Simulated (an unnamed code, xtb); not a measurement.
# Redistribution: C3H7FO + C2H2F2 → C3H8O + C2HF3

Species: C3H7FO `COC(C)F`, singlet; C2H2F2 (vinylidene fluoride) `C=C(F)F`, singlet; C3H8O (methoxyethane) `CCOC`, singlet; C2HF3 (trifluoroethylene) `FC=C(F)F`, singlet. The partners trade F for H; both sit on C, so the bond types are kept.

Shapes, held fixed at every level: PBE0-D4/def2-TZVP. Flexible molecules stand in one conformer, not always the lowest. Programs: unnamed code, xtb 6.7.1. The zero-point and thermal change to 298 K, harmonic and unscaled (PBE0-D4/def2-TZVP), is +0.7 kJ/mol.

Question: Estimate ΔH(298 K) of this reaction.

Answer: The highest level, CCSD(T)/CBS estimate, gives ΔH(298 K) = +89.1 kJ/mol; the levels span +66.2 to +92.8. The column of differences is taken from that level and isn't an error. No measured value is set beside it here. The CBS estimate extrapolates MP2 from def2-TZVPP and def2-QZVPP and adds CCSD(T) − MP2 in the triple-zeta set, cores frozen. Core time is wall time times threads, on shared x86 and Arm servers, and rough.

| level | kind | ΔH(298 K) (kJ/mol) | less CCSD(T)/CBS estimate | core time (sum over the molecules) |
| --- | --- | --- | --- | --- |
| GFN2-xTB | semi-empirical | +66.2 | -22.9 | – |
| r2SCAN-D4/def2-TZVPP | meta-GGA | +90.1 | +1.0 | 45 s |
| B3LYP-D4/def2-TZVPP | global hybrid | +84.2 | -4.9 | 45 s |
| wB97M-V/def2-TZVPP | range-separated hybrid | +89.6 | +0.5 | 1.7 min |
| wB97X-V/def2-TZVPP | range-separated hybrid | +88.4 | -0.7 | 75 s |
| MP2/def2-SVP | perturbation theory | +92.8 | +3.7 | – |
| CCSD/def2-SVP | coupled cluster or CI | +89.5 | +0.4 | – |
| CCSD(T)/def2-TZVPP | coupled cluster or CI | +88.8 | -0.3 | 23 min |
| CCSD(T)/CBS estimate | coupled cluster or CI | +89.1 | 0.0 | 27 min |

Cost: wall time on various Intel Xeon processors (where recorded). For example: PBE0-D4/def2-TZVP vibrational analysis in the unnamed code (4 runs, 6 to 12 atoms), 42 s to 5.2 min each on 2 to 4 threads. Each time covers all that its run computed. Some hosts were shared, and the unnamed code was a development build.
